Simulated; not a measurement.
Al₂CdS₄ (I-4, No. 82) was calculated with rVV10 (PAW).

Run with plane-wave cutoff 500 eV, scalar-relativistic PAW data made under PBE.

Computed at the level's own relaxed cell.

### Question
What does this level give for the equilibrium volume per atom, equilibrium lattice constant a and c axis length?

### Answer

- equilibrium volume per atom: 22.93 Å³/atom
- equilibrium lattice constant a: 5.599 Å
- c axis length: 10.238 Å

Static lattice: no zero-point or thermal effects.

Cost on a shared machine: roughly 4 core-minutes.
